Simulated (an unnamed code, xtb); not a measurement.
## Worked example: SiH3(CH3) + C4H10O → SiH3(OH) + C5H12

Species: SiH3(CH3) (methylsilane), singlet; C4H10O (tert-butanol) `CC(C)(C)O`, singlet; SiH3(OH) (silanol), singlet; C5H12 (neopentane) `CC(C)(C)C`, singlet. The partners trade CH3 for OH: Si–CH3 and C–OH bonds give way to Si–OH and C–CH3.

Shapes, held fixed at every level: PBE0-D4/def2-TZVP. Flexible molecules stand in one conformer, not always the lowest. Programs: unnamed code, xtb 6.7.1, xtb 6.7.1 later snapshot. Electronic energies: no zero-point or thermal term.

At CCSD(T)/CBS estimate; 1 Eh = 2625.50 kJ/mol:

```
  species  energy (Eh)
SiH3(CH3)  -330.739164
   C4H10O  -233.416703
 SiH3(OH)  -366.690417
    C5H12  -197.508770
```

Work out ΔE of the reaction at this level.


1. Products less reactants: (-366.690417) + (-197.508770) − [(-330.739164) + (-233.416703)] = -0.043320 Eh = -113.7 kJ/mol.

Other levels give -122.5 (MP2/def2-TZVPP) to -97.2 kJ/mol (PBE-D4/def2-TZVPP). No measured value is set beside it here. The CBS estimate extrapolates MP2 from def2-TZVPP and def2-QZVPP and adds CCSD(T) − MP2 in the triple-zeta set, cores frozen.

The unnamed code was a development build.
